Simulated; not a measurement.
Input for the program:
Input:
```yaml
crystal:
  periodic: [false, false, false]
  atoms:
    - {symbol: O, position_ang: [0.00700000, 0.37900000, -0.00000000]}
    - {symbol: H, position_ang: [-0.77590000, -0.17530000, -0.00000000]}
    - {symbol: H, position_ang: [0.76890000, -0.20370000, 0.00000000]}
basis:
  gaussian:
    orbitals: def2-SVP
hamiltonian:
  xc: hf
total_charge: -1
magnetization: {spin_polarized: true, initial_magnetization: 3}
```

Q: What does this run give for the total energy, number of basis functions, <S^2>?

A: 
```json
{
 "total_energy": "-75.565158 Ha",
 "number_of_basis_functions": "24",
 "<S^2>": "3.759"
}
```

A gas-phase anion may not be bound at this level; its values then depend on the basis.
